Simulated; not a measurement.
**Chalcopyrite ZnSiP2: cohesive energy by level of theory**

No measured value is used here.

| level (code) | value (eV/atom) | cell (Å³/atom) |
|---|---|---|
| LDA | 4.33 | 18.26 |
| PBE | 3.49 | 19.34 |
| PBE-D4 | 3.84 | 18.68 |
| r²SCAN-D4 | 3.76 | 18.71 |
| HSE06 | 3.50 | 19.09 |

Each level is taken at its own relaxed cell. Cutoffs and k meshes differ between the levels. The program's density-functional and Hartree–Fock values are scalar-relativistic unless marked +SOC, with PAW data made under PBE.

The program is an electronic-structure code.
